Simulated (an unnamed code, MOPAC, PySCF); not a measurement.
Noncovalent pair: HCl (SMILES Cl) (first 2 atoms) with HCl (SMILES Cl); geometry from B3LYP-D3(BJ)/def2-TZVP.
(charge 0, multiplicity 1):
```xyz
4

Cl     0.1615     0.4701     0.0703
H     -0.6097    -0.4458    -0.3928
Cl    -0.6920    -0.9848     3.4172
H     -0.2724    -0.3394     2.3842
```

Monomers are frozen at their geometry in the pair; levels with a basis set take the counterpoise correction. Rows marked so take none.

Rows in 6-31G* carry no dispersion term and start afresh at each structure (6-31G* with six Cartesian d functions). The state reached by PM6 isn't checked.

Run with the unnamed code (Gaussian orbitals); MOPAC for PM6 (differences of heats of formation); PySCF for 6-31G* rows.

Question: One of these levels gives -0.91 kcal/mol for the interaction energy. Name it.
A. PBE/def2-TZVPPD
B. BP86/6-31G* (no counterpoise)
C. PM6

Answer: C, PM6. The others give -1.95 (PBE/def2-TZVPPD), -1.59 (BP86/6-31G* (no counterpoise))

The unnamed code is a quantum-chemistry and plane-wave program.
